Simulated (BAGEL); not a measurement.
**C2H6 (ethane): HF/STO-3G (density fitting with qzvpp-jkfit)**

Aim: the vertical ionisation energy of C2H6 (ethane) at HF/STO-3G (density fitting with qzvpp-jkfit), from 2 runs. 

The results are computed with BAGEL 1.2.2.

8 further runs of the same task are left out: 8 that didn't finish. Runs told in other sessions of the task aren't counted.

## 1. The structure to begin with

C2H6 has 8 atoms, charge 0, and is taken as a singlet. SMILES: `CC`. The coordinates come from a PBE0-D4/def2-TZVP relaxation.

Bond lengths: C1–C2 1.519 Å, C1–H3 1.093 Å, C1–H4 1.093 Å, C1–H5 1.093 Å, C2–H6 1.093 Å, C2–H7 1.093 Å, C2–H8 1.093 Å. Some angles: C1–C2–H6 111.4°, C1–C2–H7 111.4°, C1–C2–H8 111.4°, C2–C1–H3 111.4°, C2–C1–H4 111.4°, C2–C1–H5 111.4°, H6–C2–H7 107.5°, H6–C2–H8 107.5°, H7–C2–H8 107.5°, H3–C1–H4 107.5°.

## 2. A single-point energy at HF/STO-3G (density fitting with qzvpp-jkfit)

hf.json reads:

```json
{ "bagel" : [

{
  "title" : "molecule",
  "basis" : "sto-3g",
  "df_basis" : "qzvpp-jkfit",
  "angstrom" : true,
  "geometry" : [
    { "atom" : "C", "xyz" : [      -0.326800,       0.132200,      -0.672500 ] },
    { "atom" : "C", "xyz" : [       0.326800,      -0.132200,       0.672500 ] },
    { "atom" : "H", "xyz" : [       0.070500,      -0.529600,      -1.445900 ] },
    { "atom" : "H", "xyz" : [      -1.407100,      -0.025700,      -0.629000 ] },
    { "atom" : "H", "xyz" : [      -0.158600,       1.160200,      -1.002400 ] },
    { "atom" : "H", "xyz" : [      -0.070400,       0.529600,       1.445900 ] },
    { "atom" : "H", "xyz" : [       1.407100,       0.025600,       0.628900 ] },
    { "atom" : "H", "xyz" : [       0.158500,      -1.160100,       1.002500 ] }
  ]
},

{
  "title" : "hf",
  "charge" : 0
},

{
  "title" : "print",
  "file" : "orbitals.molden",
  "orbitals" : true
}

]}
```

Run with:

```
$ BAGEL_NUM_THREADS=1 BAGEL hf.json > hf.out
```

Output:

```text
* using 1 threads per process

  ===============================================================
  ===============================================================

  *** Geometry ***

  { "atom" : "C", "xyz" : [     -0.617562,      0.249822,     -1.270841 ] },
  { "atom" : "C", "xyz" : [      0.617562,     -0.249822,      1.270841 ] },
  { "atom" : "H", "xyz" : [      0.133226,     -1.000799,     -2.732355 ] },
  { "atom" : "H", "xyz" : [     -2.659034,     -0.048566,     -1.188638 ] },
  { "atom" : "H", "xyz" : [     -0.299711,      2.192460,     -1.894261 ] },
  { "atom" : "H", "xyz" : [     -0.133037,      1.000799,      2.732355 ] },
  { "atom" : "H", "xyz" : [      2.659034,      0.048377,      1.188449 ] },
  { "atom" : "H", "xyz" : [      0.299522,     -2.192271,      1.894450 ] },

  Number of auxiliary basis functions:      258

  Since a DF basis is specified, we compute 2- and 3-index integrals:
    o Being stored without compression. Storage requirement is 0.001 GB

  Number of basis functions:       16
  Number of electrons      :       18

    * METHOD: MOLECULE                             0.05

  *** RHF ***

  === Nuclear Repulsion ===
    42.3285295130

      * DIIS with orbital gradients will be used.

  === RHF iteration (sto-3g) ===
      0        -78.29394701          0.00986960           0.00
      1        -78.30517744          0.00249963           0.00
      2        -78.30587474          0.00036574           0.00
      3        -78.30588786          0.00001325           0.00
      4        -78.30588788          0.00000094           0.00
      5        -78.30588788          0.00000007           0.00
      6        -78.30588788          0.00000001           0.00
    * SCF iteration converged.

    * Permanent dipole moment:
           (    0.000001,     0.000004,    -0.000006) a.u.

    * METHOD: HF                                   0.04

    * METHOD: PRINT                                0.00

  ===============================================================
```

Run time: 0.2 s. Hardware: 1 thread of Arm Neoverse V1, shared host.

## 3. The doublet cation

input.json reads:

```json
{ "bagel" : [

{
  "title" : "molecule",
  "basis" : "sto-3g",
  "df_basis" : "qzvpp-jkfit",
  "angstrom" : true,
  "geometry" : [
    { "atom" : "C", "xyz" : [   -0.326800,    0.132200,   -0.672500 ] },
    { "atom" : "C", "xyz" : [    0.326800,   -0.132200,    0.672500 ] },
    { "atom" : "H", "xyz" : [    0.070500,   -0.529600,   -1.445900 ] },
    { "atom" : "H", "xyz" : [   -1.407100,   -0.025700,   -0.629000 ] },
    { "atom" : "H", "xyz" : [   -0.158600,    1.160200,   -1.002400 ] },
    { "atom" : "H", "xyz" : [   -0.070400,    0.529600,    1.445900 ] },
    { "atom" : "H", "xyz" : [    1.407100,    0.025600,    0.628900 ] },
    { "atom" : "H", "xyz" : [    0.158500,   -1.160100,    1.002500 ] }
  ]
},
{ "title" : "uhf", "charge" : 1, "nopen" : 1 },
{ "title" : "print", "file" : "orbitals.molden", "orbitals" : true }

]}
```

Run with:

```
$ BAGEL_NUM_THREADS=1 BAGEL input.json > input.out
```

Output:

```text
* using 1 threads per process

  ===============================================================
  ===============================================================

  *** Geometry ***

  { "atom" : "C", "xyz" : [     -0.617562,      0.249822,     -1.270841 ] },
  { "atom" : "C", "xyz" : [      0.617562,     -0.249822,      1.270841 ] },
  { "atom" : "H", "xyz" : [      0.133226,     -1.000799,     -2.732355 ] },
  { "atom" : "H", "xyz" : [     -2.659034,     -0.048566,     -1.188638 ] },
  { "atom" : "H", "xyz" : [     -0.299711,      2.192460,     -1.894261 ] },
  { "atom" : "H", "xyz" : [     -0.133037,      1.000799,      2.732355 ] },
  { "atom" : "H", "xyz" : [      2.659034,      0.048377,      1.188449 ] },
  { "atom" : "H", "xyz" : [      0.299522,     -2.192271,      1.894450 ] },

  Number of auxiliary basis functions:      258

  Since a DF basis is specified, we compute 2- and 3-index integrals:
    o Being stored without compression. Storage requirement is 0.001 GB

  Number of basis functions:       16
  Number of electrons      :       18

    * METHOD: MOLECULE                             0.05

  *** Open-shell HF ***

  === Nuclear Repulsion ===
    42.3285295130

      * DIIS with orbital gradients will be used.

  === UHF iteration (sto-3g) ===
      0        -77.83348110          0.03587521           0.00
      1        -77.86720152          0.00691101           0.00
      2        -77.86875937          0.00150915           0.00
      3        -77.86895098          0.00052021           0.00
      4        -77.86900990          0.00038539           0.00
      5        -77.86904240          0.00038529           0.00
      6        -77.86901055          0.00037135           0.00
      7        -77.86882052          0.00028967           0.00
      8        -77.86878819          0.00024208           0.00
      9        -77.86877078          0.00021118           0.00
     10        -77.86877856          0.00020957           0.00
     11        -77.86878828          0.00020530           0.00
     12        -77.86880929          0.00019792           0.00
     13        -77.86892310          0.00017567           0.00
     14        -77.86891079          0.00015133           0.00
     15        -77.86899506          0.00044002           0.00
     16        -77.86899892          0.00040436           0.00
     17        -77.86900068          0.00039275           0.00
     18        -77.86897948          0.00015513           0.00
     19        -77.86900118          0.00007917           0.00
     20        -77.86900632          0.00005725           0.00
     21        -77.86900836          0.00001636           0.00
     22        -77.86900850          0.00001389           0.00
     23        -77.86900854          0.00001228           0.00
     24        -77.86900851          0.00001227           0.00
     25        -77.86900853          0.00001237           0.00
     26        -77.86900847          0.00001153           0.00
     27        -77.86900831          0.00000866           0.00
     28        -77.86900848          0.00000396           0.00
     29        -77.86900852          0.00000167           0.00
     30        -77.86900852          0.00000126           0.00
     31        -77.86900852          0.00000102           0.00
     32        -77.86900852          0.00000086           0.00
     33        -77.86900852          0.00000075           0.00
     34        -77.86900852          0.00000068           0.00
     35        -77.86900852          0.00000065           0.00
     36        -77.86900852          0.00000061           0.00
     37        -77.86900852          0.00000058           0.00
     38        -77.86900852          0.00000055           0.00
     39        -77.86900852          0.00000049           0.00
     40        -77.86900852          0.00000039           0.00
     41        -77.86900852          0.00000032           0.00
     42        -77.86900852          0.00000029           0.00
     43        -77.86900852          0.00000028           0.00
     44        -77.86900852          0.00000023           0.00
     45        -77.86900852          0.00000016           0.00
     46        -77.86900852          0.00000010           0.00
     47        -77.86900852          0.00000009           0.00
     48        -77.86900852          0.00000008           0.00
     49        -77.86900852          0.00000007           0.00
     50        -77.86900852          0.00000007           0.00
     51        -77.86900852          0.00000007           0.00
     52        -77.86900852          0.00000007           0.00
     53        -77.86900852          0.00000007           0.00
     54        -77.86900852          0.00000007           0.00
     55        -77.86900852          0.00000007           0.00
     56        -77.86900852          0.00000007           0.00
     57        -77.86900852          0.00000007           0.00
     58        -77.86900852          0.00000007           0.00
     59        -77.86900852          0.00000006           0.00
     60        -77.86900852          0.00000006           0.00
     61        -77.86900852          0.00000006           0.00
     62        -77.86900852          0.00000006           0.00
     63        -77.86900852          0.00000006           0.00
     64        -77.86900852          0.00000006           0.00
     65        -77.86900852          0.00000006           0.00
     66        -77.86900852          0.00000006           0.00
     67        -77.86900852          0.00000006           0.00
     68        -77.86900852          0.00000005           0.00
     69        -77.86900852          0.00000005           0.00
     70        -77.86900852          0.00000004           0.00
     71        -77.86900852          0.00000004           0.00
     72        -77.86900852          0.00000003           0.00
     73        -77.86900852          0.00000003           0.00
     74        -77.86900852          0.00000003           0.00
     75        -77.86900852          0.00000002           0.00
     76        -77.86900852          0.00000002           0.00
     77        -77.86900852          0.00000001           0.00
     78        -77.86900852          0.00000000           0.00
    * SCF iteration converged.

    * S^2 (UHF) is 0.7586

    * Permanent dipole moment:
           (    0.000020,    -0.000070,     0.000007) a.u.

    * METHOD: UHF                                  0.29

    * METHOD: PRINT                                0.00

  ===============================================================
```

Wall time 0.46 s (1 thread of Arm Neoverse V1, shared host).

## 4. Summary of results

At HF/STO-3G (density fitting with qzvpp-jkfit):

| quantity | value |
| --- | --- |
| singlet C2H6: total energy | -78.30589 Eh |
| singlet C2H6: dipole moment | 0.00 D |
| singlet C2H6: HOMO energy | -12.39 eV |
| singlet C2H6: LUMO energy | 17.50 eV |
| singlet C2H6: HOMO–LUMO gap | 29.88 eV |
| doublet cation: total energy | -77.86901 Eh |
| doublet cation: ⟨S²⟩ | 0.759 |
| vertical ionisation energy (to the doublet cation) | 11.888 eV |

The vertical ionisation energy comes to 11.89 eV (274 kcal/mol). −ε(HOMO) before ionisation, 12.39 eV, is 0.50 eV above this ionisation energy. In a minimal basis such a difference can be off by several eV, whatever the method.
